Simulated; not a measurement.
The same path of BH5N2 + H2 (10 atoms, charge 0, multiplicity 1) was run twice with different band settings. Lost on the way: H9–H10. Made: B1–H9, N2–H10.

Computed with an electronic-structure code, RKS B3LYP-D4/cc-pVDZ.

Relaxed end points:

```xyz
10
Properties=species:S:1:pos:R:3
B 0.125 -0.479 -0.051
N 0.061 -0.121 1.319
H -0.800 -0.166 1.846
H 0.873 0.050 1.900
N 1.338 -0.531 -0.772
H 2.247 -0.318 -0.379
H 1.369 -0.754 -1.757
H -0.904 -0.741 -0.627
H -0.412 3.168 1.950
H -0.322 2.448 1.710
```

```xyz
10
Properties=species:S:1:pos:R:3
B 0.102 0.550 -0.008
N -0.021 0.370 1.694
H -0.191 -0.611 1.929
H 0.866 0.628 2.133
N 1.247 -0.320 -0.403
H 1.017 -1.097 -1.017
H 2.044 0.165 -0.807
H -1.009 0.177 -0.378
H 0.284 1.759 -0.116
H -0.765 0.934 2.114
```

Common settings: movable images 7; climbing image yes; spring 5.0 eV/Å²; optimiser quadratic models (default); start path through a guess of the saddle point; iteration limit 60; end points relaxed.

| run | force threshold |
| --- | --- |
| 1 | 0.05 eV/Å |
| 2 | 0.5 eV/Å |

**Question.** What does each run give, and how far can it be trusted?

**Answer.** Run 1: converged after 44 iterations, highest image 2.145 eV above the first end. The profile has 2 maxima (images 5, 7) with wells between them (image 6): this band takes more than one step, which may be the mechanism or a detour left from its start path. Neighbouring images differ by up to 1.5 eV, so the band resolves the path poorly. A vibrational analysis at the climbing image gives one clearly imaginary mode, 1501i cm⁻¹: a first-order saddle point.
Run 2: converged after 16 iterations, highest image 2.297 eV above the first end. The threshold of 0.5 eV/Å is loose, so the images may lie well off the minimum-energy path. Neighbouring images differ by up to 1.6 eV, so the band resolves the path poorly. The order of the point at the top wasn't checked.
The orbitals stay closed-shell, which can raise the energy where a bond breaks towards radicals; this wasn't checked here.

Wall times: B3LYP-D4/cc-pVDZ relaxation (2 runs, 10 atoms), 26 to 45 s each; B3LYP-D4/cc-pVDZ vibrational analysis, 60 s; B3LYP-D4/cc-pVDZ path search (2 runs, 10 atoms), 2.6 to 7 min each. They ran on one thread of Intel Xeon 6975P-C (Granite Rapids). Launch command: `dft run input.yaml --threads 1 --pin off --max-ram 2048MiB --backend cpu --events-out ev --progress --plain --runs-dir out`. This isn't a like-for-like benchmark. The hosts were shared, and the program was a development build.
